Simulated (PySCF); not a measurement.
# C₃H₃F: core binding energies at several levels of theory

Aim: compute the core binding energies of C₃H₃F (`FC1=CC1`) at several levels, and see how far they spread and what each costs.

Programs: PySCF 2.14.0, with density-fitted response routines of our own. Each step states its level of theory. These are calculated values for one molecule in the gas phase, unless marked as measured. Atoms are numbered from 0 throughout.

## 1. The molecule as given

7 atoms, charge 0, multiplicity 1; geometry from: GFN2-xTB. The atoms were then displaced at random by about 0.01 Å, so the start is not that level's minimum.

Bonds of the start (Å): F0–C1 1.28, C1–C2 1.29, C2–C3 1.58, C3–C1 1.52, C2–H4 1.06, C3–H5 1.06, C3–H6 1.08.

## 2. Optimising the geometry at PBE0-D3(BJ)/def2-SVP

Job settings and geometry (Å):

```
{"job": {"xc": "PBE0", "basis": "def2-SVP", "d3": "d3bj", "grid": 1, "shake": 0.01, "kind": "geom"}, "charge": 0, "multiplicity": 1}
F     -1.274160     1.651500    -0.246830
C     -0.608990     0.562070    -0.104070
C     -0.581360    -0.722850    -0.003620
C      0.802500     0.029780     0.057370
H     -1.031520    -1.678230     0.030330
H      1.435340    -0.005000    -0.793590
H      1.292140     0.133630     1.010480
```

Run with:

```bash
OMP_NUM_THREADS=1 python probes_run.py task.json out
```

One launch serves the whole session: the jobs run in the order shown.

What it wrote:

```text
step   0  E = -215.45529752  max force = 0.060474
step   1  E = -215.44144617  max force = 0.075824
step   2  E = -215.45533417  max force = 0.034022
step   3  E = -215.45749735  max force = 0.014726
step   4  E = -215.45907225  max force = 0.007619
step   5  E = -215.45932591  max force = 0.003713
step   6  E = -215.45938399  max force = 0.001059
step   7  E = -215.45939262  max force = 0.000400
optimisation converged
```

It took 11 s on 1 thread of Arm Neoverse V1, shared host; peak memory 0.31 GiB.

Along the way: (the energy doesn't fall at every step)

```
step  energy from step 0 (eV)  largest force component (eV/Å)
   0                   0.0000                          3.1097
   1                   0.3769                          3.8990
   2                  -0.0010                          1.7495
   3                  -0.0599                          0.7572
   4                  -0.1027                          0.3918
   5                  -0.1096                          0.1909
   6                  -0.1112                          0.0545
   7                  -0.1114                          0.0206
```

Close pairs (by a distance rule), those that changed most:

| bond | before (Å) | after (Å) | change (Å) |
| --- | --- | --- | --- |
| C1–C3 | 1.517 | 1.467 | -0.051 |
| C3–H5 | 1.061 | 1.103 | +0.042 |
| C2–C3 | 1.576 | 1.545 | -0.032 |
| C2–H4 | 1.057 | 1.085 | +0.028 |
| C3–H6 | 1.077 | 1.103 | +0.026 |
| F0–C1 | 1.284 | 1.305 | +0.020 |
| C1–C2 | 1.289 | 1.289 | -0.000 |

The next job starts from the end point, and lists it.

```
                         at the end point                 value
  point group (found at 0.08 Å tolerance)                    Cs
rotational constants (GHz, main isotopes)  22.928, 7.011, 5.571
                        dipole moment (D)                  0.96
```

## 3. X-ray photoelectron lines: SCAN, X2C

Job settings and geometry (Å):

```
{"job": {"kind": "xps"}, "charge": 0, "multiplicity": 1}
F     -0.512073     2.046432    -0.130295
C     -0.316875     0.758637    -0.057797
C     -0.812781    -0.430993    -0.033141
C      0.721768    -0.271719     0.043767
H     -1.620745    -1.154417    -0.041322
H      1.336619    -0.533080    -0.833466
H      1.234528    -0.453648     1.002905
```

With the program's defaults for keys left out, this is: delta-SCF UKS SCAN, pcX-2 on the ionised atom, pcseg-1 elsewhere, spin-free X2C.

What it wrote:

```text
ground state, core basis on atom 0 (F), 102 functions
  cycle   1  E = -215.86976354  |g| = 5.00e-01
  cycle   2  E = -215.82865836  |g| = 6.94e-01
  cycle   3  E = -215.91093902  |g| = 1.17e-01
  cycle   4  E = -215.91392774  |g| = 5.00e-02
  cycle   5  E = -215.91443607  |g| = 2.23e-02
  cycle   6  E = -215.91453883  |g| = 4.61e-03
  cycle   7  E = -215.91454438  |g| = 1.75e-03
  cycle   8  E = -215.91454445  |g| = 4.43e-04
  E(ground) = -215.91733182 Eh
hole in F 1s of atom 0
  cycle   1  E = -189.51534965  |g| = 2.58e+00
  cycle   2  E = -188.63982832  |g| = 2.51e+00
  cycle   3  E = -189.75810555  |g| = 1.07e+00
  cycle   4  E = -190.22145579  |g| = 6.06e-01
  cycle   5  E = -190.40512267  |g| = 9.28e-02
  cycle   6  E = -190.40750518  |g| = 5.89e-02
  cycle   7  E = -190.40930892  |g| = 1.00e-02
  cycle   8  E = -190.40936735  |g| = 5.15e-03
  cycle   9  E = -190.40939469  |g| = 2.48e-03
  cycle  10  E = -190.40941647  |g| = 2.39e-03
  cycle  11  E = -190.40945464  |g| = 2.32e-03
  cycle  12  E = -190.40957406  |g| = 2.10e-03
  cycle  13  E = -190.40956539  |g| = 1.23e-03
  cycle  14  E = -190.40955104  |g| = 3.25e-03
  cycle  15  E = -190.40957289  |g| = 1.89e-03
  cycle  16  E = -190.40958240  |g| = 3.05e-04
  E(ion) = -190.41806343 Eh   <S^2> = 0.7794   hole on atom = 1.000   binding energy = 693.870 eV
ground state, core basis on atom 1 (C), 102 functions
  cycle   1  E = -215.87458621  |g| = 1.11e-01
  cycle   2  E = -215.87070379  |g| = 1.77e-01
  cycle   3  E = -215.87579583  |g| = 2.76e-02
  cycle   4  E = -215.87580466  |g| = 2.61e-02
  cycle   5  E = -215.87597653  |g| = 1.56e-03
  cycle   6  E = -215.87597620  |g| = 3.85e-04
  E(ground) = -215.87721597 Eh
hole in C 1s of atom 1
  cycle   1  E = -204.53000923  |g| = 1.51e+00
  cycle   2  E = -203.36899889  |g| = 2.16e+00
  cycle   3  E = -204.92651616  |g| = 5.95e-01
  cycle   4  E = -204.99470523  |g| = 4.45e-01
  cycle   5  E = -205.08341975  |g| = 1.58e-01
  cycle   6  E = -205.09142442  |g| = 3.36e-02
  cycle   7  E = -205.09206596  |g| = 1.29e-02
  cycle   8  E = -205.09230707  |g| = 1.03e-02
  cycle   9  E = -205.09247163  |g| = 6.98e-03
  cycle  10  E = -205.09266348  |g| = 4.96e-03
  cycle  11  E = -205.09270561  |g| = 1.24e-03
  cycle  12  E = -205.09270841  |g| = 4.76e-04
  E(ion) = -205.09395379 Eh   <S^2> = 0.8559   hole on atom = 1.000   binding energy = 293.428 eV
ground state, core basis on atom 2 (C), 102 functions
  cycle   1  E = -215.87157218  |g| = 5.98e-02
  cycle   2  E = -215.87104382  |g| = 5.09e-02
  cycle   3  E = -215.87110620  |g| = 4.85e-02
  cycle   4  E = -215.87170273  |g| = 4.17e-03
  cycle   5  E = -215.87170556  |g| = 1.25e-03
  cycle   6  E = -215.87170610  |g| = 1.56e-04
  E(ground) = -215.87316912 Eh
hole in C 1s of atom 2
  cycle   1  E = -204.60589027  |g| = 1.51e+00
  cycle   2  E = -203.59770897  |g| = 2.03e+00
  cycle   3  E = -205.01735553  |g| = 6.22e-01
  cycle   4  E = -205.13308904  |g| = 3.45e-01
  cycle   5  E = -205.16991629  |g| = 1.17e-01
  cycle   6  E = -205.17482759  |g| = 3.66e-02
  cycle   7  E = -205.17546082  |g| = 1.00e-02
  cycle   8  E = -205.17552883  |g| = 6.55e-03
  cycle   9  E = -205.17556241  |g| = 2.54e-03
  cycle  10  E = -205.17557850  |g| = 1.11e-03
  cycle  11  E = -205.17557925  |g| = 2.60e-04
  E(ion) = -205.17706007 Eh   <S^2> = 0.7923   hole on atom = 1.000   binding energy = 291.056 eV
ground state, core basis on atom 3 (C), 102 functions
  cycle   1  E = -215.86987104  |g| = 5.78e-02
  cycle   2  E = -215.86965846  |g| = 3.32e-02
  cycle   3  E = -215.86941472  |g| = 4.52e-02
  cycle   4  E = -215.86993615  |g| = 6.66e-03
  cycle   5  E = -215.86994674  |g| = 5.01e-04
  cycle   6  E = -215.86994833  |g| = 2.22e-04
  E(ground) = -215.87071720 Eh
hole in C 1s of atom 3
  cycle   1  E = -204.59597928  |g| = 1.50e+00
  cycle   2  E = -203.77742174  |g| = 1.94e+00
  cycle   3  E = -205.08116152  |g| = 4.42e-01
  cycle   4  E = -205.12896655  |g| = 2.87e-01
  cycle   5  E = -205.15339350  |g| = 7.67e-02
  cycle   6  E = -205.15523666  |g| = 2.94e-02
  cycle   7  E = -205.15557241  |g| = 1.68e-02
  cycle   8  E = -205.15571611  |g| = 6.14e-03
  cycle   9  E = -205.15574399  |g| = 1.75e-03
  cycle  10  E = -205.15574985  |g| = 6.03e-04
  cycle  11  E = -205.15575078  |g| = 1.71e-04
  E(ion) = -205.15605335 Eh   <S^2> = 0.7751   hole on atom = 1.000   binding energy = 291.561 eV
```

Wall time 12 s (1 thread of Arm Neoverse V1, shared host); peak memory 0.34 GiB.

The holes in one table. −ε is the ground-state orbital energy:

| hole | stands for | environment | ΔSCF (eV) | −ε (eV) | ⟨S²⟩ |
| --- | --- | --- | --- | --- | --- |
| F1s on F0 | F0 | vinylic fluorine | 693.87 | 668.0 | 0.779 |
| C1s on C1 | C1 | fully substituted alkene carbon | 293.43 (doubtful) | 276.4 | 0.856 |
| C1s on C2 | C2 | alkene CH | 291.06 | 274.2 | 0.792 |
| C1s on C3 | C3 | three-membered-ring carbon | 291.56 | 274.4 | 0.775 |

Doubtful: the ion did not converge, its hole moved, or its ⟨S²⟩ is well above 0.75.

## 4. Core holes by ΔSCF: B3LYP, X2C

Same as in step 3 but for these lines:

```diff
@@ -1,2 +1,2 @@
-{"job": {"kind": "xps"}, "charge": 0, "multiplicity": 1}
+{"job": {"kind": "xps", "xc": "B3LYP"}, "charge": 0, "multiplicity": 1}
 F     -0.512073     2.046432    -0.130295
```

Method: delta-SCF UKS B3LYP, pcX-2 on the ionised atom, pcseg-1 elsewhere, spin-free X2C.

What it wrote:

```text
ground state, core basis on atom 0 (F), 102 functions
  cycle   1  E = -215.97180681  |g| = 4.56e-01
  cycle   2  E = -215.94166999  |g| = 6.24e-01
  cycle   3  E = -216.00644146  |g| = 8.06e-02
  cycle   4  E = -216.00774483  |g| = 3.94e-02
  cycle   5  E = -216.00807913  |g| = 1.12e-02
  cycle   6  E = -216.00810170  |g| = 3.46e-03
  cycle   7  E = -216.00810513  |g| = 7.38e-04
  cycle   8  E = -216.00810480  |g| = 9.71e-05
  E(ground) = -216.00787148 Eh
hole in F 1s of atom 0
  cycle   1  E = -189.61832468  |g| = 2.60e+00
  cycle   2  E = -189.03916472  |g| = 2.42e+00
  cycle   3  E = -190.11047132  |g| = 8.96e-01
  cycle   4  E = -190.37473806  |g| = 5.46e-01
  cycle   5  E = -190.51842421  |g| = 6.17e-02
  cycle   6  E = -190.51950366  |g| = 3.81e-02
  cycle   7  E = -190.52022926  |g| = 4.98e-03
  cycle   8  E = -190.52024105  |g| = 1.98e-03
  cycle   9  E = -190.52024360  |g| = 3.38e-04
  E(ion) = -190.52001250 Eh   <S^2> = 0.7554   hole on atom = 1.000   binding energy = 693.560 eV
ground state, core basis on atom 1 (C), 102 functions
  cycle   1  E = -215.96287850  |g| = 8.34e-02
  cycle   2  E = -215.96157979  |g| = 1.15e-01
  cycle   3  E = -215.96370643  |g| = 9.70e-03
  cycle   4  E = -215.96371837  |g| = 4.11e-03
  cycle   5  E = -215.96372239  |g| = 5.62e-04
  cycle   6  E = -215.96372216  |g| = 9.06e-05
  E(ground) = -215.96367562 Eh
hole in C 1s of atom 1
  cycle   1  E = -204.62223255  |g| = 1.52e+00
  cycle   2  E = -203.70939448  |g| = 2.05e+00
  cycle   3  E = -205.07846351  |g| = 4.71e-01
  cycle   4  E = -205.13727164  |g| = 2.81e-01
  cycle   5  E = -205.17216684  |g| = 1.02e-01
  cycle   6  E = -205.17558974  |g| = 1.87e-02
  cycle   7  E = -205.17577941  |g| = 5.47e-03
  cycle   8  E = -205.17582690  |g| = 3.88e-03
  cycle   9  E = -205.17585795  |g| = 1.83e-03
  cycle  10  E = -205.17587584  |g| = 8.46e-04
  cycle  11  E = -205.17587638  |g| = 1.41e-04
  E(ion) = -205.17583236 Eh   <S^2> = 0.7834   hole on atom = 1.000   binding energy = 293.552 eV
ground state, core basis on atom 2 (C), 102 functions
  cycle   1  E = -215.95945843  |g| = 4.57e-02
  cycle   2  E = -215.95921405  |g| = 3.84e-02
  cycle   3  E = -215.95939868  |g| = 2.59e-02
  cycle   4  E = -215.95955989  |g| = 4.57e-03
  cycle   5  E = -215.95956342  |g| = 5.30e-04
  cycle   6  E = -215.95956370  |g| = 1.34e-04
  E(ground) = -215.95950096 Eh
hole in C 1s of atom 2
  cycle   1  E = -204.69557802  |g| = 1.52e+00
  cycle   2  E = -203.86767793  |g| = 1.95e+00
  cycle   3  E = -205.16463030  |g| = 4.78e-01
  cycle   4  E = -205.23288346  |g| = 2.59e-01
  cycle   5  E = -205.25502058  |g| = 6.74e-02
  cycle   6  E = -205.25662683  |g| = 1.92e-02
  cycle   7  E = -205.25681255  |g| = 4.35e-03
  cycle   8  E = -205.25683292  |g| = 2.79e-03
  cycle   9  E = -205.25684194  |g| = 1.11e-03
  cycle  10  E = -205.25684648  |g| = 4.56e-04
  E(ion) = -205.25682926 Eh   <S^2> = 0.7712   hole on atom = 1.000   binding energy = 291.235 eV
ground state, core basis on atom 3 (C), 102 functions
  cycle   1  E = -215.95760141  |g| = 4.33e-02
  cycle   2  E = -215.95754736  |g| = 2.18e-02
  cycle   3  E = -215.95756703  |g| = 1.96e-02
  cycle   4  E = -215.95765595  |g| = 4.22e-03
  cycle   5  E = -215.95765962  |g| = 4.89e-04
  E(ground) = -215.95750410 Eh
hole in C 1s of atom 3
  cycle   1  E = -204.68706635  |g| = 1.51e+00
  cycle   2  E = -204.04214043  |g| = 1.85e+00
  cycle   3  E = -205.19419575  |g| = 3.39e-01
  cycle   4  E = -205.22724186  |g| = 1.87e-01
  cycle   5  E = -205.23791112  |g| = 4.30e-02
  cycle   6  E = -205.23856506  |g| = 1.09e-02
  cycle   7  E = -205.23862635  |g| = 2.88e-03
  cycle   8  E = -205.23862990  |g| = 2.55e-03
  cycle   9  E = -205.23863397  |g| = 5.90e-04
  cycle  10  E = -205.23863449  |g| = 8.99e-05
  E(ion) = -205.23844817 Eh   <S^2> = 0.7618   hole on atom = 1.000   binding energy = 291.680 eV
```

Wall time 11 s (1 thread of Arm Neoverse V1, shared host); peak memory 0.38 GiB.

Binding energies by hole, beside the orbital energy of the ground state; the difference holds orbital relaxation and, for a density functional, its self-interaction error:

```csv
hole,stands for,environment,ΔSCF (eV),−ε (eV),⟨S²⟩
F1s on F0,F0,vinylic fluorine,693.56,673.4,0.755
C1s on C1,C1,fully substituted alkene carbon,293.55,279.7,0.783
C1s on C2,C2,alkene CH,291.23,277.6,0.771
C1s on C3,C3,three-membered-ring carbon,291.68,277.8,0.762
```

## 5. X-ray photoelectron lines: PBE0, X2C

Same as in step 4 but for these lines:

```diff
@@ -1,2 +1,2 @@
-{"job": {"kind": "xps", "xc": "B3LYP"}, "charge": 0, "multiplicity": 1}
+{"job": {"kind": "xps", "xc": "PBE0"}, "charge": 0, "multiplicity": 1}
 F     -0.512073     2.046432    -0.130295
```

With the program's defaults for keys left out, this is: delta-SCF UKS PBE0, pcX-2 on the ionised atom, pcseg-1 elsewhere, spin-free X2C.

What it wrote:

```text
ground state, core basis on atom 0 (F), 102 functions
  cycle   1  E = -215.73781628  |g| = 4.18e-01
  cycle   2  E = -215.72028269  |g| = 5.32e-01
  cycle   3  E = -215.76729677  |g| = 6.93e-02
  cycle   4  E = -215.76823362  |g| = 3.49e-02
  cycle   5  E = -215.76849988  |g| = 8.90e-03
  cycle   6  E = -215.76851431  |g| = 3.07e-03
  cycle   7  E = -215.76851513  |g| = 5.19e-04
  cycle   8  E = -215.76851563  |g| = 1.24e-04
  E(ground) = -215.76834828 Eh
hole in F 1s of atom 0
  cycle   1  E = -189.39635685  |g| = 2.60e+00
  cycle   2  E = -189.00409367  |g| = 2.28e+00
  cycle   3  E = -189.97385274  |g| = 8.10e-01
  cycle   4  E = -190.18654855  |g| = 4.87e-01
  cycle   5  E = -190.29975763  |g| = 5.18e-02
  cycle   6  E = -190.30062739  |g| = 2.89e-02
  cycle   7  E = -190.30104143  |g| = 3.84e-03
  cycle   8  E = -190.30104888  |g| = 1.58e-03
  cycle   9  E = -190.30105106  |g| = 3.76e-04
  E(ion) = -190.30087306 Eh   <S^2> = 0.7562   hole on atom = 1.000   binding energy = 693.005 eV
ground state, core basis on atom 1 (C), 102 functions
  cycle   1  E = -215.72335237  |g| = 1.01e-01
  cycle   2  E = -215.72203632  |g| = 1.23e-01
  cycle   3  E = -215.72440410  |g| = 1.50e-02
  cycle   4  E = -215.72443393  |g| = 5.45e-03
  cycle   5  E = -215.72444194  |g| = 5.84e-04
  cycle   6  E = -215.72444186  |g| = 1.31e-04
  E(ground) = -215.72439374 Eh
hole in C 1s of atom 1
  cycle   1  E = -204.40337988  |g| = 1.52e+00
  cycle   2  E = -203.65581147  |g| = 1.92e+00
  cycle   3  E = -204.86852726  |g| = 4.48e-01
  cycle   4  E = -204.92914799  |g| = 2.36e-01
  cycle   5  E = -204.95374943  |g| = 8.48e-02
  cycle   6  E = -204.95623004  |g| = 1.67e-02
  cycle   7  E = -204.95643018  |g| = 6.09e-03
  cycle   8  E = -204.95652148  |g| = 4.58e-03
  cycle   9  E = -204.95658805  |g| = 2.42e-03
  cycle  10  E = -204.95661943  |g| = 1.01e-03
  cycle  11  E = -204.95662030  |g| = 1.59e-04
  E(ion) = -204.95657483 Eh   <S^2> = 0.8015   hole on atom = 1.000   binding energy = 293.007 eV
ground state, core basis on atom 2 (C), 102 functions
  cycle   1  E = -215.71971121  |g| = 6.22e-02
  cycle   2  E = -215.71942351  |g| = 4.23e-02
  cycle   3  E = -215.71955465  |g| = 3.49e-02
  cycle   4  E = -215.71985085  |g| = 3.42e-03
  cycle   5  E = -215.71985282  |g| = 3.84e-04
  E(ground) = -215.71980196 Eh
hole in C 1s of atom 2
  cycle   1  E = -204.47601382  |g| = 1.52e+00
  cycle   2  E = -203.81205463  |g| = 1.83e+00
  cycle   3  E = -204.96643896  |g| = 4.39e-01
  cycle   4  E = -205.02233998  |g| = 2.09e-01
  cycle   5  E = -205.03551925  |g| = 5.94e-02
  cycle   6  E = -205.03663985  |g| = 1.75e-02
  cycle   7  E = -205.03679998  |g| = 4.99e-03
  cycle   8  E = -205.03684182  |g| = 2.98e-03
  cycle   9  E = -205.03685266  |g| = 1.79e-03
  cycle  10  E = -205.03686206  |g| = 8.24e-04
  cycle  11  E = -205.03686295  |g| = 2.33e-04
  E(ion) = -205.03685031 Eh   <S^2> = 0.7804   hole on atom = 1.000   binding energy = 290.698 eV
ground state, core basis on atom 3 (C), 102 functions
  cycle   1  E = -215.71790578  |g| = 5.96e-02
  cycle   2  E = -215.71782730  |g| = 2.49e-02
  cycle   3  E = -215.71778763  |g| = 2.78e-02
  cycle   4  E = -215.71797570  |g| = 4.46e-03
  cycle   5  E = -215.71798085  |g| = 2.39e-04
  E(ground) = -215.71782755 Eh
hole in C 1s of atom 3
  cycle   1  E = -204.46825678  |g| = 1.51e+00
  cycle   2  E = -203.97893581  |g| = 1.71e+00
  cycle   3  E = -204.97802788  |g| = 3.21e-01
  cycle   4  E = -205.01064516  |g| = 1.54e-01
  cycle   5  E = -205.01806165  |g| = 3.69e-02
  cycle   6  E = -205.01855184  |g| = 9.06e-03
  cycle   7  E = -205.01859895  |g| = 2.28e-03
  cycle   8  E = -205.01860453  |g| = 1.80e-03
  cycle   9  E = -205.01860727  |g| = 8.86e-04
  cycle  10  E = -205.01860763  |g| = 9.66e-05
  E(ion) = -205.01842965 Eh   <S^2> = 0.7658   hole on atom = 1.000   binding energy = 291.145 eV
```

It took 10 s on 1 thread of Arm Neoverse V1, shared host; peak memory 0.38 GiB.

The holes in one table. −ε is the ground-state orbital energy:

```csv
hole,stands for,environment,ΔSCF (eV),−ε (eV),⟨S²⟩
F1s on F0,F0,vinylic fluorine,693.01,675.8,0.756
C1s on C1,C1,fully substituted alkene carbon,293.01,281.1,0.802
C1s on C2,C2,alkene CH,290.70,279.0,0.780
C1s on C3,C3,three-membered-ring carbon,291.15,279.1,0.766
```

(Continued in part 2 of 3.)
